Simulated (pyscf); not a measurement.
HO–SiH₂–F (SMILES O[SiH2]F) + F• (SMILES [F]) → •O–SiH₂–F (SMILES [O][SiH2]F) + HF (SMILES F), a hydrogen abstraction (doublet surface; H–O broken, F–H formed). PySCF, gas phase, ωB97X-D3(BJ)/def2-SVP geometries. Correlated levels are frozen-core, on RHF or UHF. ΔMP2 is the change of the MP2 total energy from the triple- to the quadruple-zeta basis. Energies in kJ/mol from the separated reactants.

Small-basis levels: PySCF, no dispersion term, spherical d functions. Open shells are spin-unrestricted. 

In single points B3LYP/LANL2DZ puts the saddle at -32.3 kJ/mol and the reaction energy at -23.9 kJ/mol. Should these be trusted to within a few kcal/mol? Compare with CCSD(T)/def2-TZVPP + ΔMP2(QZVPP).

CCSD(T)/def2-TZVPP + ΔMP2(QZVPP) gives ΔE‡ = 20.4 kJ/mol and ΔE = -56.1 kJ/mol. B3LYP/LANL2DZ lies 52.8 kJ/mol under it in the barrier and 32.2 kJ/mol over it in the reaction energy, so on this step it does not hold to within 12.6 kJ/mol. At B3LYP/LANL2DZ this geometry lies under the separated species of both sides, so its ΔE‡ may be no barrier of that level. CCSD(T)/def2-TZVPP + ΔMP2(QZVPP) has limits of its own. On the reactant side the descent ends in what is likely a three-electron adduct, which functionals tend to overbind, 21.1 kJ/mol under the separated species and 16.8 kJ/mol under the saddle at ωB97X-D3(BJ)/def2-TZVP. On the product side the descent ends in a complex, 16.9 kJ/mol under the separated species and 68.4 kJ/mol under the saddle at ωB97X-D3(BJ)/def2-TZVP. At ωB97X-D3(BJ)/def2-TZVP the barrier from the zero used here is -4.3 kJ/mol. •O–SiH₂–F lies 97.5 kJ/mol over its isomer HO–SiH•–F (electronic energy, ωB97M-D3(BJ)/def2-TZVP). One saddle was located; it need not be the lowest between these sides. The angle at the transferred H is 126°: a bent saddle. The CCSD(T) − MP2 part came from the unnamed code, without density fitting, on the same reference. Left out: the spin-orbit lowering of F.
